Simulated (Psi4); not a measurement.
**SiN2H4 (Si(NH2)2) at M06-2X/aug-cc-pVDZ**

What is the vertical singlet–triplet gap of SiN2H4 (Si(NH2)2) at M06-2X/aug-cc-pVDZ? 

Program for the calculation: Psi4 1.11.

3 further runs of the same task are left out: 3 set aside as unsound or not needed.

### Step 1. Starting point

SiN2H4 has 7 atoms, charge 0, and is taken as a singlet. As SMILES, `N[Si]N`. The shape is that of a GFN2-xTB optimisation. This is one conformer, not always the lowest.

Bond lengths: Si1–N2 1.717 Å, Si1–N5 1.717 Å, N2–H3 1.004 Å, N2–H4 1.012 Å, N5–H6 1.005 Å, N5–H7 1.012 Å. Angles: N2–Si1–N5 98.7°, Si1–N2–H3 122.8°, Si1–N2–H4 125.0°, Si1–N5–H6 122.9°, Si1–N5–H7 125.1°, H3–N2–H4 112.1°, H6–N5–H7 112.0°.

### Step 2. Energy and gradient at M06-2X/aug-cc-pVDZ

File h4n2si.xyz:

```xyz
7
H4N2Si
Si     0.009630     0.880650    -0.762080
N      1.303790     0.016250    -0.035980
H      2.268610     0.210470    -0.236220
H      1.196400    -0.748430     0.617520
N     -1.302450     0.053850    -0.024690
H     -2.263120     0.292130    -0.197200
H     -1.212860    -0.704930     0.638650
```

File run.py:

```python
import numpy as np
from ase.calculators.psi4 import Psi4
from ase.io import read

mol = read('h4n2si.xyz')
calc = Psi4(atoms=mol, method='m06-2x', basis='aug-cc-pVDZ', memory='1600MB', num_threads=1, charge=0, multiplicity=1, label='h4n2si', reference='rks')
calc.psi4.set_options({'puream': True, 'e_convergence': 1e-09, 'd_convergence': 1e-08, 'scf_type': 'pk', 'dft_radial_points': 99, 'dft_spherical_points': 590})
mol.calc = calc

forces = mol.get_forces()
print(f'energy: {mol.get_potential_energy():.6f} eV')
print('forces / eV A^-1')
print(np.round(forces, 5))
```

Started as:

```sh
python run.py
```

h4n2si.dat:

```text
[...]
  Running in c1 symmetry.
[...]
  Nuclear repulsion =  103.309387026185647
[...]
  Multiplicity = 1
[...]
  Nalpha       = 16
  Nbeta        = 16
[...]
    Number of basis functions: 109
[...]
   @RKS iter   1:  -401.00035942990706   -2.91167e-01   8.58298e-03 ADIIS/DIIS
[...]
   @RKS iter  11:  -401.38455468204955   -8.58336e-12   3.17337e-09 DIIS
[...]
    Orbital Energies [Eh]
    ---------------------
    Doubly Occupied:
       1A    -67.023044     2A    -14.743864     3A    -14.743798
       4A     -5.548701     5A     -3.856082     6A     -3.854847
       7A     -3.852810     8A     -0.967718     9A     -0.935814
      10A     -0.597938    11A     -0.576596    12A     -0.549476
      13A     -0.473466    14A     -0.371679    15A     -0.317276
      16A     -0.273413
[...]
  @RKS Final Energy:  -401.38455468204955
   => Energetics <=
    Nuclear Repulsion Energy =            103.3093870261856466
    One-Electron Energy =                -757.8647510472316071
    Two-Electron Energy =                 270.4625467529058369
    DFT Exchange-Correlation Energy =     -17.2917374139094058
    Empirical Dispersion Energy =           0.0000000000000000
    VV10 Nonlocal Energy =                  0.0000000000000000
    Total Energy =                       -401.3845546820495542
[...]
 Multipole Moments:
 ------------------------------------------------------------------------------------
     Multipole            Electronic (a.u.)      Nuclear  (a.u.)        Total (a.u.)
 ------------------------------------------------------------------------------------
 L = 1.  Multiply by 2.5417464519 to convert [e a0] to [Debye]
 Dipole X            :          0.0202039           -0.0274675           -0.0072636
 Dipole Y            :          1.7928438           -2.4197960           -0.6269523
 Dipole Z            :         -1.5516418            2.0940035            0.5423617
 Magnitude           :                                                    0.8290224
[...]
  -Total Gradient:
     Atom            X                  Y                   Z
    ------   -----------------  -----------------  -----------------
       1       -0.000208788928    -0.016020685103     0.013830264994
       2       -0.004518805224     0.008092422567    -0.006619648974
       3       -0.004428294987    -0.001890851183     0.001630554125
       4       -0.000988682958     0.001951047827    -0.001752715821
       5        0.005207076615     0.007841417842    -0.007159045924
       6        0.004055180904    -0.001951642290     0.001733702572
       7        0.000880569947     0.001854095468    -0.001555791723
[...]
```

Standard output:

```text
energy: -10922.230062 eV
forces / eV A^-1
[[ 0.01074  0.82382 -0.71118]
 [ 0.23237 -0.41613  0.3404 ]
 [ 0.22771  0.09723 -0.08385]
 [ 0.05084 -0.10033  0.09013]
 [-0.26776 -0.40322  0.36813]
 [-0.20853  0.10036 -0.08915]
 [-0.04528 -0.09534  0.08   ]]
```

Wall time 42 s (1 thread of Intel Xeon 6975P-C (Granite Rapids), shared host); peak memory 0.69 GiB.

### Step 3. The triplet: a single-point energy at UM06-2X/aug-cc-pVDZ

File job.json:

```json
{
  "schema_name": "qcschema_input",
  "schema_version": 1,
  "molecule": {
    "schema_name": "qcschema_molecule",
    "schema_version": 2,
    "symbols": ["Si", "N", "H", "H", "N", "H", "H"],
    "geometry": [0.01819806, 1.66418731, -1.44012249, 2.46380602, 0.03070805, -0.06799235, 4.28705158, 0.39773066, -0.44639111, 2.26086834, -1.41432772, 1.16694368, -2.46127379, 0.10176175, -0.04665734, -4.27667699, 0.55204569, -0.37265399, -2.29197323, -1.33212464, 1.20687359],
    "molecular_charge": 0,
    "molecular_multiplicity": 3,
    "fix_symmetry": "c1"
  },
  "driver": "energy",
  "model": {
    "method": "m06-2x",
    "basis": "aug-cc-pVDZ"
  },
  "keywords": {
    "reference": "uks",
    "puream": true,
    "e_convergence": 1e-09,
    "d_convergence": 1e-08,
    "scf_type": "pk",
    "dft_radial_points": 99,
    "dft_spherical_points": 590,
    "maxiter": 200,
    "scf_properties": ["MULLIKEN_CHARGES", "QUADRUPOLE", "MAYER_INDICES"]
  }
}
```

Started as:

```sh
psi4 --qcschema job.json -n 1 --memory 1600MB
```

stdout:

```text
[...]
  Running in c1 symmetry.
[...]
  Nuclear repulsion =  103.309387090509304
[...]
  Multiplicity = 3
[...]
  Nalpha       = 17
  Nbeta        = 15
[...]
    Number of basis functions: 109
[...]
   @UKS iter   1:  -400.85127702168603   -1.42085e-01   8.72674e-03 DIIS/ADIIS
[...]
   @UKS iter  17:  -401.25879397282029   -2.27374e-11   8.43225e-09 DIIS
[...]
   @S^2 Observed:                2.005012060E+00
[...]
    Orbital Energies [Eh]
    ---------------------
    Alpha Occupied:
       1A    -67.062760     2A    -14.741174     3A    -14.741132
       4A     -5.584457     5A     -3.895286     6A     -3.894693
       7A     -3.891675     8A     -0.970782     9A     -0.937277
      10A     -0.612593    11A     -0.579996    12A     -0.551692
      13A     -0.478945    14A     -0.384396    15A     -0.346753
      16A     -0.327046    17A     -0.146471
    Alpha Virtual:
      18A     -0.006027    19A      0.001514    20A      0.015483
      21A      0.034192    22A      0.036533    23A      0.049637
      24A      0.054143    25A      0.081815    26A      0.087567
[...]
  @UKS Final Energy:  -401.25879397282029
   => Energetics <=
    Nuclear Repulsion Energy =            103.3093870905093041
    One-Electron Energy =                -757.3598300328416144
    Two-Electron Energy =                 270.0748765943111493
    DFT Exchange-Correlation Energy =     -17.2832276247991210
    Empirical Dispersion Energy =           0.0000000000000000
    VV10 Nonlocal Energy =                  0.0000000000000000
    Total Energy =                       -401.2587939728202855
[...]
 Multipole Moments:
 ------------------------------------------------------------------------------------
     Multipole            Electronic (a.u.)      Nuclear  (a.u.)        Total (a.u.)
 ------------------------------------------------------------------------------------
 L = 1.  Multiply by 2.5417464519 to convert [e a0] to [Debye]
 Dipole X            :          0.0229615           -0.0274675           -0.0045060
 Dipole Y            :          2.0474987           -2.4197960           -0.3722974
 Dipole Z            :         -1.7715487            2.0940035            0.3224548
 Magnitude           :                                                    0.4925472
 L = 2.  Multiply by 1.3450342976 to convert [e a0^2] to [Debye ang]
 Quadrupole XX       :       -147.2348054          131.9335848          -15.3012206
 Quadrupole XY       :          1.6325687           -1.7742789           -0.1417102
[...]
  Mulliken Charges: (a.u.)
   Center  Symbol    Alpha    Beta     Spin     Total
       1    SI     7.57796  5.71225  1.86571  0.70979
       2     N     3.60007  3.54482  0.05526 -0.14489
       3     H     0.55876  0.56236 -0.00360 -0.12112
       4     H     0.55219  0.53663  0.01556 -0.08883
       5     N     3.60033  3.54529  0.05505 -0.14562
       6     H     0.55854  0.56214 -0.00360 -0.12069
       7     H     0.55213  0.53651  0.01562 -0.08864
   Total alpha = 17.00000, Total beta = 15.00000, Total charge = -0.00000
  Mayer Bond Indices:
[...]
```

The result, in JSON:

```text
{
 "driver": "energy",
 "model": {
  "method": "m06-2x",
  "basis": "aug-cc-pVDZ"
 },
 "success": true,
 "return_result": -401.2587939728203,
 "properties": {
  "calcinfo_nbasis": 109,
  "calcinfo_nmo": 109,
  "calcinfo_nalpha": 17,
  "calcinfo_nbeta": 15,
  "calcinfo_natom": 7,
  "nuclear_repulsion_energy": 103.3093870905093,
  "return_energy": -401.2587939728203,
  "scf_one_electron_energy": -757.3598300328416,
  "scf_two_electron_energy": 270.07487659431115,
  "scf_xc_energy": -17.28322762479912,
  "scf_dipole_moment": [-0.004505981240421231, -0.3722973812518413, 0.3224547740034942],
  "scf_total_energy": -401.2587939728203,
  "scf_iterations": 17
 }
}
```

Run time: 76 s. Hardware: 1 thread of Intel Xeon 6975P-C (Granite Rapids), shared host; peak memory 0.65 GiB.

### Step 4. What came out

Level: M06-2X/aug-cc-pVDZ.

| quantity | value |
| --- | --- |
| singlet: total energy | -401.38455 Eh |
| singlet: dipole moment | 2.11 D |
| singlet: HOMO energy | -7.44 eV |
| singlet: LUMO energy | -0.16 eV |
| singlet: HOMO–LUMO gap | 7.28 eV |
| singlet: largest force on an atom | 1.088 eV/Å |
| triplet: total energy | -401.25879 Eh |
| triplet: dipole moment | 1.25 D |
| triplet: HOMO energy (highest over α and β) | -3.99 eV |
| triplet: ⟨S²⟩ | 2.005 |
| vertical energy of the triplet above the singlet | 3.422 eV |

In words: At this shape the triplet lies 3.42 eV (330 kJ/mol) above the singlet. The largest force (singlet) is 1.09 eV/Å: the shape isn't a stationary point for this species at this level.
